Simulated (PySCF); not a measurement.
Species: C4H5OP.
Bonds: C1–C2, C2–C3 (aromatic), C3–P4 (aromatic), P4–C5 (aromatic), C5–O6 (aromatic), C2–O6 (aromatic). Hydrogens: H7, H8, H9 on C1; H10 on C3; H11 on C5.

NICS = −σ at a ghost point: NICS(0) at the centroid of the ring atoms, NICS(1) 1 Å to either side along the normal of their mean plane, zz for the tensor component along that normal. Level: GIAO PBE0/pcSseg-1 (PySCF, non-relativistic, gas phase) on the GFN2-xTB geometry, one conformer.

Ring bond lengths (Å), with Mayer bond orders in brackets: C2–C3 1.359 (1.57), C3–P4 1.766 (1.15), P4–C5 1.706 (1.56), C5–O6 1.339 (1.08), O6–C2 1.340 (1.05).

Question: What do the NICS probes read (ppm)?

Answer: 
```
          ring                                                     type  NICS(0)  NICS(1), two faces  NICS(1)zz, two faces  rms pucker (Å)  centre to ring atoms, mean (Å)
C2–C3–P4–C5–O6  5-membered ring with O and P; formal bonds all aromatic    -11.5       -10.9 / -10.9         -26.0 / -26.0            0.00                            1.27
```

Question: What can be read from them?

Answer: 
- C2–C3–P4–C5–O6: mean NICS(1)zz -26.0 ppm, shielded.

Question: How equal are the bonds by HOMA? HOMA = 1 − mean of α(R − Ropt)² over the ring bonds, with Krygowski's 1993 parameters (CC: Ropt 1.388 Å, α 257.7 Å⁻²; CO: Ropt 1.265 Å, α 157.38 Å⁻²; CP: Ropt 1.698 Å, α 118.91 Å⁻²).

Answer: 
- C2–C3–P4–C5–O6: HOMA 0.49; the largest term is that of O6–C2, α(R − Ropt)² = 0.90.

Question: What is the mean of the two in-plane components of NICS at the second NICS(1) probe listed for ring C2–C3–P4–C5–O6, 1 Å off the ring?

Answer: The isotropic value is a third of the trace: (3 × -10.9 − (-26.0))/2 = -3.4 ppm.

Question: What are the shieldings of the ring atoms and their hydrogens in the same run (means over atoms taken as equivalent)?

Answer: 
| atoms | environment | σ isotropic (ppm) |
| --- | --- | --- |
| C2 | substituted aromatic carbon | 21.2 |
| C3 | aromatic CH carbon | 59.9 |
| P4 | phosphorus bonded to 2 C | 183.6 |
| C5 | aromatic CH next to a ring oxygen | -1.2 |
| O6 | furan-type oxygen | -25.0 |
| H10 | aromatic hydrogen | 24.84 |
| H11 | aromatic hydrogen | 22.85 |

Time and hardware: the PBE0/pcSseg-1 NMR shielding run behind this (11 atoms in its input) took 24 s on one thread of Arm Neoverse N1, with a peak memory of 0.65 GiB. The machine was shared with other jobs.
